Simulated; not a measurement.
Gas-phase electronic energies from the program, PBE0-D4/def2-TZVP geometries. CCSD(T)/CBS adds triple-zeta CCSD(T) − MP2 to the extrapolated MP2 energy (def2 sets, frozen cores). This one scheme is used for every species. DFT in def2-TZVPP. Each species was taken in one conformer, which may not be the lowest.

`CNC(C)F` + NH₃ → `CNC(C)N` + H–F  (substitution at a C–F bond)

Q: Is it downhill or uphill in electronic energy at CCSD(T)/CBS, and by how much? (Estimate.)

A: The calculation gave: Uphill: ΔE = +16.9 kJ/mol.

Q: What do these levels give: PBE-D4, r2SCAN-D4, PBE0-D4, ωB97X-V, PBE, r2SCAN, MP2/def2-TZVPP, CCSD(T)/def2-TZVPP, MP2/def2-QZVPP, HF/CBS(def2), MP2/CBS(def2), CCSD/CBS(def2)? (Estimate.)

A: the program gave: PBE-D4 27.1, r2SCAN-D4 33.0, PBE0-D4 23.3, ωB97X-V 30.1, PBE 32.1, r2SCAN 34.4, MP2/def2-TZVPP 11.7, CCSD(T)/def2-TZVPP 18.8, MP2/def2-QZVPP 10.5, HF/CBS(def2) 38.3, MP2/CBS(def2) 9.8, CCSD/CBS(def2) 18.5 kJ/mol.

Largest T1 diagnostic among the species: 0.010.

In def2-TZVPP, CCSD(T) changes the Hartree–Fock value by −19.9 kJ/mol (the triples alone add −1.6 kJ/mol) and MP2 changes it by −27.0 kJ/mol. The D4 term adds −7.8 kJ/mol with B3LYP and −4.3 kJ/mol with PBE0; it sums over pairs of atoms, weighted by their polarisabilities, and B3LYP, whose exchange is more repulsive, gets the larger term. From PBE to PBE0 (25 % exact exchange), in def2-TZVPP and without D4, ΔE moves by −4.5 kJ/mol.

B3LYP here is the variant with VWN-RPA as its local correlation; programs differ in this.

Wall times of runs on species here (2 to 15 atoms): PBE0-D4/def2-TZVPP single point (4 runs), 0.15 to 3.4 s each; wB97X-V/def2-TZVPP single point (4 runs), 0.4 to 9.5 s each; PBE0-D4/def2-TZVP vibrational analysis (3 runs), 1.2 s to 4.3 min each; CCSD(T)/def2-TZVPP single point (4 runs), 0.25 s to 10 min each. They ran on 2 to 4 threads of various AMD EPYC and Arm Neoverse processors (where recorded). Some hosts were shared, so the times are rough. The program was a development build.
